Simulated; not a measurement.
## Nudged elastic band run: BH₆NO

Input:

```yaml
crystal:
  periodic: [false, false, false]
  atoms:
    - { symbol: B, position_ang: [-0.047514, -0.254104, -0.207513] }
    - { symbol: H, position_ang: [-0.200978, -0.932449, 0.791918] }
    - { symbol: "N", position_ang: [1.26614, -0.009475, -0.647551] }
    - { symbol: H, position_ang: [2.092661, -0.4009, -0.193194] }
    - { symbol: H, position_ang: [1.479262, 0.487318, -1.514154] }
    - { symbol: H, position_ang: [-0.97893, 0.150849, -0.869351] }
    - { symbol: O, position_ang: [0.069713, 2.033655, 1.368195] }
    - { symbol: H, position_ang: [0.766602, 1.655607, 0.79419] }
    - { symbol: H, position_ang: [0.060044, 1.400099, 2.110458] }
basis:
  gaussian: { orbitals: def2-SVP }
hamiltonian:
  xc: pbe
  dispersion: d4
neb:
  order_check: false
  images: 7
  f_tol: 0.03
  max_iterations: 60
  final_atoms:
    - { symbol: B, position_ang: [0.28975896, 0.31717877, -0.63753004] }
    - { symbol: H, position_ang: [-0.9080036, 0.53063775, 3.52655636] }
    - { symbol: "N", position_ang: [1.55317024, 0.17615075, -1.25509066] }
    - { symbol: H, position_ang: [1.67320041, -0.36843825, -2.10800567] }
    - { symbol: H, position_ang: [2.42289512, 0.58840813, -0.91429691] }
    - { symbol: H, position_ang: [-0.68055041, -0.22374581, -1.13589712] }
    - { symbol: O, position_ang: [0.06564395, 1.04280623, 0.51402481] }
    - { symbol: H, position_ang: [0.86977232, 1.46058993, 0.87244207] }
    - { symbol: H, position_ang: [-0.778887, 0.6070125, 2.77079517] }
  initial_path:
    images:
      - { positions_ang: [[-0.047514, -0.254104, -0.207513], [-0.200978, -0.932449, 0.791918], [1.26614, -0.009475, -0.647551], [2.092661, -0.4009, -0.193194], [1.479262, 0.487318, -1.514154], [-0.97893, 0.150849, -0.869351], [0.069713, 2.033655, 1.368195], [0.766602, 1.655607, 0.79419], [0.060044, 1.400099, 2.110458]] }
      - { positions_ang: [[-0.03405735, -0.18947486, -0.16225657], [-0.16627521, -0.70186276, 0.97191873], [1.29503766, -0.00596946, -0.67092917], [2.03313227, -0.52902952, -0.39008043], [1.57183741, 0.59613955, -1.38313148], [-0.98337191, 0.11701834, -0.81867456], [0.06899256, 1.93019762, 1.15894817], [0.68095725, 1.65099276, 0.96460017], [0.04074731, 1.26258833, 1.96260314]] }
      - { positions_ang: [[-0.0206007, -0.12484573, -0.11700014], [-0.13157241, -0.47127651, 1.15191946], [1.32393533, -0.00246393, -0.69430735], [1.97360355, -0.65715904, -0.58696686], [1.66441283, 0.70496111, -1.25210897], [-0.98781382, 0.08318768, -0.76799811], [0.06827212, 1.82674025, 0.94970135], [0.59531249, 1.64637852, 1.13501035], [0.02145062, 1.12507766, 1.81474827]] }
      - { positions_ang: [[-0.00714405, -0.06021659, -0.07174372], [-0.09686962, -0.24069027, 1.33192019], [1.35283299, 0.00104161, -0.71768552], [1.91407482, -0.78528856, -0.7838533], [1.75698824, 0.81378266, -1.12108645], [-0.99225573, 0.04935702, -0.71732167], [0.06755168, 1.72328287, 0.74045452], [0.50966774, 1.64176427, 1.30542052], [0.00215393, 0.98756699, 1.66689341]] }
      - { positions_ang: [[0.0063126, 0.00441255, -0.02648729], [-0.06216683, -0.01010403, 1.51192093], [1.38173066, 0.00454715, -0.74106369], [1.8545461, -0.91341808, -0.98073973], [1.84956366, 0.92260421, -0.99006393], [-0.99669764, 0.01552635, -0.66664523], [0.06683123, 1.6198255, 0.5312077], [0.42402298, 1.63715003, 1.47583069], [-0.01714276, 0.85005632, 1.51903855]] }
      - { positions_ang: [[0.07717419, 0.08260411, -0.17924798], [-0.27362602, 0.12508142, 2.01557978], [1.42459055, 0.04744805, -0.86957043], [1.80920968, -0.77717313, -1.26255621], [1.99289652, 0.83905519, -0.97112218], [-0.91766083, -0.04429169, -0.7839582], [0.06653441, 1.47557068, 0.52691198], [0.53546032, 1.59301001, 1.32498354], [-0.20757882, 0.78929536, 1.8319777]] }
      - { positions_ang: [[0.14803578, 0.16079566, -0.33200866], [-0.48508521, 0.26026686, 2.51923864], [1.46745045, 0.09034895, -0.99807718], [1.76387325, -0.64092817, -1.5443727], [2.13622939, 0.75550617, -0.95218042], [-0.83862403, -0.10410973, -0.90127118], [0.06623759, 1.33131586, 0.52261625], [0.64689765, 1.54886998, 1.17413638], [-0.39801488, 0.72853441, 2.14491686]] }
      - { positions_ang: [[0.21889737, 0.23898722, -0.48476935], [-0.69654441, 0.39545231, 3.0228975], [1.51031035, 0.13324985, -1.12658392], [1.71853683, -0.50468321, -1.82618918], [2.27956226, 0.67195715, -0.93323867], [-0.75958722, -0.16392777, -1.01858415], [0.06594077, 1.18706105, 0.51832053], [0.75833498, 1.50472996, 1.02328922], [-0.58845094, 0.66777345, 2.45785602]] }
      - { positions_ang: [[0.28975896, 0.31717877, -0.63753004], [-0.9080036, 0.53063775, 3.52655636], [1.55317024, 0.17615075, -1.25509066], [1.67320041, -0.36843825, -2.10800567], [2.42289512, 0.58840813, -0.91429691], [-0.68055041, -0.22374581, -1.13589712], [0.06564395, 1.04280623, 0.51402481], [0.86977232, 1.46058993, 0.87244207], [-0.778887, 0.6070125, 2.77079517]] }
```

Command:

```bash
$ dft run input.yaml --threads 1 --pin off --max-ram 2048MiB --backend cpu --events-out ev --progress --plain --runs-dir out
```

Output, in part (warnings, iteration lines):

```
NEB end point (image 0): max|allowed force component| = 1.898e-2 eV/Å (the criterion of neb.relax_end_points is 1.000e-2)
NEB end point (image 8): max|allowed force component| = 1.769e-2 eV/Å (the criterion of neb.relax_end_points is 1.000e-2)
NEB iter   1: max|band force component| = 8.559e1 eV/Å  barrier→ = 13.5406 eV  barrier← = 14.4979 eV  Δτ_max = 0.2000 Å  (225 SCF iters)
NEB iter   2: max|band force component| = 3.841e1 eV/Å  barrier→ = 6.1655 eV  barrier← = 7.1228 eV  Δτ_max = 0.2000 Å  (230 SCF iters)
NEB iter   3: max|band force component| = 2.082e1 eV/Å  barrier→ = 3.0565 eV  barrier← = 4.0138 eV  Δτ_max = 0.2000 Å  (214 SCF iters)
NEB iter   4: max|band force component| = 8.075e0 eV/Å  barrier→ = 1.3277 eV  barrier← = 2.2850 eV  Δτ_max = 0.2000 Å  (206 SCF iters)
NEB iter   5: max|band force component| = 4.395e0 eV/Å  barrier→ = 1.2885 eV  barrier← = 2.2458 eV  Δτ_max = 0.1984 Å  (209 SCF iters)
NEB iter   6: max|band force component| = 3.097e0 eV/Å  barrier→ = 1.2422 eV  barrier← = 2.1995 eV  Δτ_max = 0.1996 Å  (214 SCF iters)
NEB iter   7: max|band force component| = 1.423e0 eV/Å  barrier→ = 1.2085 eV  barrier← = 2.1658 eV  Δτ_max = 0.1962 Å  (194 SCF iters)
NEB iter   8: max|band force component| = 1.185e0 eV/Å  barrier→ = 1.1879 eV  barrier← = 2.1452 eV  Δτ_max = 0.1705 Å  (196 SCF iters)
NEB iter   9: max|band force component| = 9.465e-1 eV/Å  barrier→ = 1.1362 eV  barrier← = 2.0935 eV  Δτ_max = 0.1980 Å  (194 SCF iters)
NEB iter  10: max|band force component| = 1.245e0 eV/Å  barrier→ = 1.1082 eV  barrier← = 2.0655 eV  Δτ_max = 0.0996 Å  (201 SCF iters)
NEB iter  11: max|band force component| = 8.801e-1 eV/Å  barrier→ = 0.8603 eV  barrier← = 1.8176 eV  Δτ_max = 0.0996 Å  (189 SCF iters)
NEB iter  12: max|band force component| = 6.425e-1 eV/Å  barrier→ = 0.7612 eV  barrier← = 1.7185 eV  Δτ_max = 0.0999 Å  (190 SCF iters)
NEB iter  13: max|band force component| = 7.622e-1 eV/Å  barrier→ = 0.7305 eV  barrier← = 1.6878 eV  Δτ_max = 0.0500 Å  (193 SCF iters)
NEB iter  14: max|band force component| = 4.538e-1 eV/Å  barrier→ = 0.7161 eV  barrier← = 1.6735 eV  CI = image 3  Δτ_max = 0.0998 Å  (178 SCF iters)
NEB iter  15: max|band force component| = 2.234e0 eV/Å  barrier→ = 0.7695 eV  barrier← = 1.7268 eV  CI = image 4  Δτ_max = 0.0503 Å  (193 SCF iters)
NEB iter  16: max|band force component| = 1.913e0 eV/Å  barrier→ = 0.8389 eV  barrier← = 1.7962 eV  CI = image 4  Δτ_max = 0.1013 Å  (192 SCF iters)
NEB iter  17: max|band force component| = 1.103e0 eV/Å  barrier→ = 0.9170 eV  barrier← = 1.8743 eV  CI = image 4  Δτ_max = 0.2000 Å  (197 SCF iters)
NEB iter  18: max|band force component| = 3.380e0 eV/Å  barrier→ = 1.3298 eV  barrier← = 2.2871 eV  CI = image 4  Δτ_max = 0.1009 Å  (204 SCF iters)
NEB iter  19: max|band force component| = 4.233e0 eV/Å  barrier→ = 1.3188 eV  barrier← = 2.2761 eV  CI = image 4  Δτ_max = 0.0998 Å  (189 SCF iters)
NEB iter  20: max|band force component| = 1.216e0 eV/Å  barrier→ = 1.0665 eV  barrier← = 2.0238 eV  CI = image 4  Δτ_max = 0.2000 Å  (190 SCF iters)
NEB iter  21: max|band force component| = 5.161e-1 eV/Å  barrier→ = 1.0610 eV  barrier← = 2.0183 eV  CI = image 4  Δτ_max = 0.1853 Å  (188 SCF iters)
NEB iter  22: max|band force component| = 5.916e-1 eV/Å  barrier→ = 1.0476 eV  barrier← = 2.0049 eV  CI = image 4  Δτ_max = 0.1023 Å  (183 SCF iters)
NEB iter  23: max|band force component| = 1.049e0 eV/Å  barrier→ = 1.0356 eV  barrier← = 1.9929 eV  CI = image 4  Δτ_max = 0.0495 Å  (183 SCF iters)
NEB iter  24: max|band force component| = 3.736e-1 eV/Å  barrier→ = 1.0291 eV  barrier← = 1.9865 eV  CI = image 4  Δτ_max = 0.0994 Å  (179 SCF iters)
NEB iter  25: max|band force component| = 3.101e-1 eV/Å  barrier→ = 1.0235 eV  barrier← = 1.9808 eV  CI = image 4  Δτ_max = 0.0994 Å  (177 SCF iters)
NEB iter  26: max|band force component| = 1.465e-1 eV/Å  barrier→ = 1.0168 eV  barrier← = 1.9741 eV  CI = image 4  Δτ_max = 0.2000 Å  (181 SCF iters)
NEB iter  27: max|band force component| = 1.457e0 eV/Å  barrier→ = 1.0079 eV  barrier← = 1.9652 eV  CI = image 4  Δτ_max = 0.0982 Å  (186 SCF iters)
NEB iter  28: max|band force component| = 8.066e-1 eV/Å  barrier→ = 0.9970 eV  barrier← = 1.9544 eV  CI = image 4  Δτ_max = 0.1988 Å  (171 SCF iters)
NEB iter  29: max|band force component| = 4.784e-1 eV/Å  barrier→ = 0.9916 eV  barrier← = 1.9489 eV  CI = image 4  Δτ_max = 0.2000 Å  (194 SCF iters)
NEB iter  30: max|band force component| = 2.247e0 eV/Å  barrier→ = 0.9903 eV  barrier← = 1.9477 eV  CI = image 4  Δτ_max = 0.0998 Å  (195 SCF iters)
NEB iter  31: max|band force component| = 4.167e-1 eV/Å  barrier→ = 0.9901 eV  barrier← = 1.9474 eV  CI = image 4  Δτ_max = 0.1977 Å  (172 SCF iters)
NEB iter  32: max|band force component| = 7.570e-1 eV/Å  barrier→ = 0.9900 eV  barrier← = 1.9473 eV  CI = image 4  Δτ_max = 0.1002 Å  (190 SCF iters)
NEB iter  33: max|band force component| = 6.533e-1 eV/Å  barrier→ = 0.9900 eV  barrier← = 1.9473 eV  CI = image 4  Δτ_max = 0.0993 Å  (161 SCF iters)
NEB iter  34: max|band force component| = 2.519e-1 eV/Å  barrier→ = 0.9900 eV  barrier← = 1.9473 eV  CI = image 4  Δτ_max = 0.1961 Å  (157 SCF iters)
NEB iter  35: max|band force component| = 4.894e-1 eV/Å  barrier→ = 0.9900 eV  barrier← = 1.9473 eV  CI = image 4  Δτ_max = 0.1002 Å  (163 SCF iters)
NEB iter  36: max|band force component| = 2.820e-1 eV/Å  barrier→ = 0.9900 eV  barrier← = 1.9473 eV  CI = image 4  Δτ_max = 0.0995 Å  (150 SCF iters)
NEB iter  37: max|band force component| = 3.320e-1 eV/Å  barrier→ = 0.9900 eV  barrier← = 1.9473 eV  CI = image 4  Δτ_max = 0.0498 Å  (149 SCF iters)
NEB iter  38: max|band force component| = 2.298e-1 eV/Å  barrier→ = 0.9900 eV  barrier← = 1.9473 eV  CI = image 4  Δτ_max = 0.0498 Å  (150 SCF iters)
NEB iter  39: max|band force component| = 1.102e-1 eV/Å  barrier→ = 0.9900 eV  barrier← = 1.9473 eV  CI = image 4  Δτ_max = 0.0998 Å  (146 SCF iters)
NEB iter  40: max|band force component| = 2.247e-1 eV/Å  barrier→ = 0.9900 eV  barrier← = 1.9473 eV  CI = image 4  Δτ_max = 0.0497 Å  (142 SCF iters)
NEB iter  41: max|band force component| = 1.928e-1 eV/Å  barrier→ = 0.9900 eV  barrier← = 1.9473 eV  CI = image 4  Δτ_max = 0.0496 Å  (143 SCF iters)
NEB iter  42: max|band force component| = 1.875e-1 eV/Å  barrier→ = 0.9900 eV  barrier← = 1.9473 eV  CI = image 4  Δτ_max = 0.0495 Å  (144 SCF iters)
NEB iter  43: max|band force component| = 1.863e-1 eV/Å  barrier→ = 0.9900 eV  barrier← = 1.9473 eV  CI = image 4  Δτ_max = 0.0999 Å  (140 SCF iters)
NEB iter  44: max|band force component| = 1.622e-1 eV/Å  barrier→ = 0.9900 eV  barrier← = 1.9473 eV  CI = image 4  Δτ_max = 0.0997 Å  (139 SCF iters)
NEB iter  45: max|band force component| = 2.070e-1 eV/Å  barrier→ = 0.9900 eV  barrier← = 1.9473 eV  CI = image 4  Δτ_max = 0.0502 Å  (136 SCF iters)
NEB iter  46: max|band force component| = 2.495e-1 eV/Å  barrier→ = 0.9900 eV  barrier← = 1.9473 eV  CI = image 4  Δτ_max = 0.0249 Å  (136 SCF iters)
NEB iter  47: max|band force component| = 1.358e-1 eV/Å  barrier→ = 0.9900 eV  barrier← = 1.9473 eV  CI = image 4  Δτ_max = 0.0249 Å  (135 SCF iters)
NEB iter  48: max|band force component| = 1.238e-1 eV/Å  barrier→ = 0.9900 eV  barrier← = 1.9473 eV  CI = image 4  Δτ_max = 0.0249 Å  (135 SCF iters)
NEB iter  49: max|band force component| = 1.176e-1 eV/Å  barrier→ = 0.9900 eV  barrier← = 1.9473 eV  CI = image 4  Δτ_max = 0.0249 Å  (136 SCF iters)
NEB iter  50: max|band force component| = 1.103e-1 eV/Å  barrier→ = 0.9900 eV  barrier← = 1.9473 eV  CI = image 4  Δτ_max = 0.0501 Å  (137 SCF iters)
NEB iter  51: max|band force component| = 1.127e-1 eV/Å  barrier→ = 0.9900 eV  barrier← = 1.9473 eV  CI = image 4  Δτ_max = 0.1003 Å  (136 SCF iters)
NEB iter  52: max|band force component| = 1.428e-1 eV/Å  barrier→ = 0.9900 eV  barrier← = 1.9473 eV  CI = image 4  Δτ_max = 0.0500 Å  (130 SCF iters)
NEB iter  53: max|band force component| = 9.980e-2 eV/Å  barrier→ = 0.9900 eV  barrier← = 1.9473 eV  CI = image 4  Δτ_max = 0.0499 Å  (140 SCF iters)
NEB iter  54: max|band force component| = 1.039e-1 eV/Å  barrier→ = 0.9900 eV  barrier← = 1.9473 eV  CI = image 4  Δτ_max = 0.0499 Å  (135 SCF iters)
NEB iter  55: max|band force component| = 1.344e-1 eV/Å  barrier→ = 0.9900 eV  barrier← = 1.9473 eV  CI = image 4  Δτ_max = 0.0249 Å  (136 SCF iters)
NEB iter  56: max|band force component| = 8.001e-2 eV/Å  barrier→ = 0.9900 eV  barrier← = 1.9473 eV  CI = image 4  Δτ_max = 0.0249 Å  (137 SCF iters)
NEB iter  57: max|band force component| = 6.150e-2 eV/Å  barrier→ = 0.9900 eV  barrier← = 1.9473 eV  CI = image 4  Δτ_max = 0.0496 Å  (135 SCF iters)
NEB iter  58: max|band force component| = 4.990e-2 eV/Å  barrier→ = 0.9900 eV  barrier← = 1.9473 eV  CI = image 4  Δτ_max = 0.0498 Å  (136 SCF iters)
NEB iter  59: max|band force component| = 7.336e-2 eV/Å  barrier→ = 0.9900 eV  barrier← = 1.9473 eV  CI = image 4  Δτ_max = 0.0249 Å  (136 SCF iters)
NEB iter  60: max|band force component| = 5.910e-2 eV/Å  barrier→ = 0.9900 eV  barrier← = 1.9473 eV  CI = image 4  Δτ_max = 0.0249 Å  (137 SCF iters)
Error: NEB band did not converge after 60 iterations: max|band force component| = 5.91e-2 eV/Å (threshold 3.0e-2); raise `neb.max_iterations` in a new run, which can start from the last band evaluated (`neb.initial_path`, with `crystal.atoms` and `neb.final_atoms` set to its first and last images), …
```

It did not converge within its limit. The band didn't meet its force threshold, so its energies are provisional: the largest band force was still 0.06 eV/Å, and over the last iterations the top stayed at 0.99 eV. Neighbouring images lie up to 1.9 Å apart, so the band is torn or far too coarse. The orbitals stay closed-shell, which can raise the energy where a bond breaks towards radicals; this wasn't checked here.

Final band (atoms are numbered from 1 in the order of the input):

```
image  path coordinate (Å)  energy (eV)  B1–H2 (Å)  O7–H9 (Å)  B1–O7 (Å)
    0                 0.00         0.00       1.22       0.98       2.78
    1                 1.86         0.07       1.22       0.98       2.53
    2                 3.70         0.81       1.24       0.98       1.78
    3                 5.54         0.03       1.22       0.98       2.79
    4                 7.38         0.99       1.42       1.25       1.62
    5                 8.53        -0.74       2.47       2.15       1.38
    6                 9.68        -0.94       3.48       2.49       1.38
    7                10.83        -0.96       4.02       2.48       1.38
    8                11.98        -0.96       4.34       2.45       1.38
```

Time of the run: 10 min on 1 thread of Arm Neoverse V1, with other jobs on the host, peak memory 0.097 GiB.
